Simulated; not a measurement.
Computed with an electronic-structure code on PBE0-D4/def2-TZVP structures; ΔE is electronic, products minus reactants. CBS: MP2 limit from def2 TZ/QZ plus the TZ coupled-cluster correction, frozen cores. This one scheme is used for every species. DFT in def2-TZVPP. Each species was taken in one conformer, which may not be the lowest.

`CC(=N)Cl` + NH₃ → `CC(=N)N` + HCl  (substitution at a C–Cl bond)

Is it downhill or uphill in electronic energy at CCSD(T)/CBS, and by how much? (An estimate is asked.)

Computed: Downhill: ΔE = -0.16 eV.

What do these levels give: LDA (SPW92), BLYP-D4, r2SCAN0-D4, BHLYP-D4, B2PLYP, CAM-B3LYP, RPA@PBE/def2-TZVPP, CCSD/def2-SVP, SCS-MP2/def2-TZVPP, CCSD(T)/def2-TZVPP, MP2/def2-QZVPP, SCS-MP2/def2-QZVPP? (Estimate.)

The program gave: LDA (SPW92) -0.27, BLYP-D4 -0.11, r2SCAN0-D4 -0.22, BHLYP-D4 -0.24, B2PLYP -0.17, CAM-B3LYP -0.25, RPA@PBE/def2-TZVPP -0.18, CCSD/def2-SVP -0.32, SCS-MP2/def2-TZVPP -0.16, CCSD(T)/def2-TZVPP -0.18, MP2/def2-QZVPP -0.15, SCS-MP2/def2-QZVPP -0.15 eV.

What do rigid-rotor, harmonic-oscillator terms from PBE0-D4/def2-TZVP frequencies (298.15 K, 1 bar) make of the CCSD(T)/CBS value? (Estimate.)

Computed: ΔZPE = -0.04 eV, ΔH = -0.20 eV, ΔS = -8 J/(mol·K), ΔG = -0.17 eV.

Largest T1 diagnostic among the species: 0.012.

In def2-TZVPP, CCSD(T) changes the Hartree–Fock value by +0.13 eV (the triples alone add +0.04 eV) and MP2 changes it by +0.15 eV. From BLYP to BHLYP (50 % exact exchange), in def2-TZVPP and without D4, ΔE moves by −0.15 eV. Leaving LDA and LC-ωPBE aside and taking each functional with its dispersion term where it has one, the values, not all of them listed here, spread over 0.14 eV, from CAM-B3LYP-D4 to BLYP-D4. LDA lies −0.13 eV from PBE without D4.

Wall-clock times of runs on species here (2 to 10 atoms): BLYP-D4/def2-TZVPP single point (4 runs), 0.2 to 2.1 s each; BHLYP-D4/def2-TZVPP single point (4 runs), 0.25 to 2.9 s each; CCSD(T)/def2-QZVPP single point (2 runs), 0.95 to 10 s each; PBE0-D4/def2-TZVP vibrational analysis (4 runs), 1.5 s to 2.1 min each. They ran on 2 threads of various AMD EPYC and Arm Neoverse processors (where recorded). Some hosts were shared, and the program was a development build.
